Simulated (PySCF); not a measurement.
## Choosing a basis for TDDFT

Compound: C3H4F2.
SMILES: `C/C(=C\F)F`

TDDFT with PBE0 (PySCF), vertical singlets, core orbitals frozen in the response, spherical d and f functions. Isolated species at its PBE0-D3(BJ)/def2-SVP geometry, gas phase.

| basis | functions | diffuse | S1 (eV) | S2 (eV) | S3 (eV) | S4 (eV) | S5 (eV) | LUMO (eV) | α (au) |
| --- | --- | --- | --- | --- | --- | --- | --- | --- | --- |
| 6-31G* | 78 | no | 7.61 | 7.73 | 8.93 | 9.00 | 9.31 | 1.06 | 32.2 |
| def2-SVP | 90 | no | 7.56 | 7.65 | 8.11 | 8.77 | 8.96 | 0.74 | 32.9 |
| 6-31+G* | 98 | yes | 6.39 | 6.76 | 7.08 | 7.16 | 7.71 | 0.47 | 37.2 |
| def2-SVPD | 138 | yes | 6.70 | 7.08 | 7.32 | 7.71 | 8.44 | 0.38 | 39.9 |
| aug-cc-pVDZ | 151 | yes | 6.04 | 6.61 | 6.69 | 6.79 | 7.31 | -0.01 | 40.5 |
| def2-TZVP | 179 | no | 7.13 | 7.37 | 7.44 | 8.22 | 8.91 | 0.54 | 38.0 |
| def2-TZVPD | 227 | yes | 6.30 | 6.76 | 7.11 | 7.12 | 7.81 | 0.37 | 40.8 |

Question: How much do these states and the polarisability depend on the basis?

Answer: States are compared by their number. Against the largest diffuse basis here (def2-TZVPD, itself not a converged limit), sets without diffuse functions differ by up to 1.31 eV in S1 and 1.49 eV in S5; the smaller diffuse sets differ by up to 0.39 and 0.63 eV. State by state, the largest deviation of a set without diffuse functions is S1 1.31, S2 0.97, S3 1.82, S4 1.89, S5 1.49 eV. The same number needn't mean the same state in each row. Against def2-TZVPD the polarisability deviates by -21% in 6-31G*, -19% in def2-SVP, -9% in 6-31+G*, -2% in def2-SVPD, -1% in aug-cc-pVDZ, -7% in def2-TZVP. A single + in a Pople set puts diffuse functions on heavy atoms only.

Wall times with 9 atoms in the input: TDDFT PBE0/6-31G*, 3.6 s; TDDFT PBE0/def2-SVP, 4.2 s; TDDFT PBE0/6-31+G*, 7.8 s; TDDFT PBE0/def2-SVPD, 11 s; TDDFT PBE0/aug-cc-pVDZ, 13 s; TDDFT PBE0/def2-TZVP, 17 s; TDDFT PBE0/def2-TZVPD, 24 s. They ran on one thread of Arm Neoverse V1 or Intel Xeon 6975P-C. Each time covers all that its run computed. The hosts were shared with other jobs.
